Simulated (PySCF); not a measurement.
```xyz
5

C      0.7808    -0.3604     0.0628
C     -0.4727    -0.0115     0.0368
H      1.7449     0.0784    -0.1475
H     -1.2694    -0.6971     0.3158
H     -0.7836     0.9906    -0.2678
```

Charge 0, multiplicity 2.

Problem. Give the Mulliken and meta-Löwdin atomic charges from ωB97X-D3(BJ)/def2-TZVP // PBE0-D3(BJ)/def2-TZVP (PySCF 2.14.0).

Solution. 
| atom | Mulliken (e) | meta-Löwdin (e) |
|---|---|---|
| C1 | -0.16 | -0.14 |
| C2 | -0.27 | -0.26 |
| H3 | 0.16 | 0.14 |
| H4 | 0.14 | 0.14 |
| H5 | 0.13 | 0.13 |
